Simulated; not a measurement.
# How the width of the whole s-p valence band of rock-salt NaBr moves with the method

No measured value is used here.

| level (code) | value (eV) |
|---|---|
| LDA | 12.87 |
| PBE | 12.80 |
| r²SCAN | 13.23 |
| B3LYP (VWN-RPA form) | 13.74 |
| Hartree–Fock | 17.09 |

Widths run from the bottom of the Br 4s band to the top of the Br 4p band. These are two separate, narrow bands, so most of each width is the gap between them. Widths are read from band energies on the run's k points.  Values are at the measured cell. Cutoffs and k meshes differ between the levels. The program's density-functional and Hartree–Fock values are scalar-relativistic unless marked +SOC, with PAW data made under PBE.

The program is a quantum-chemistry and plane-wave code.
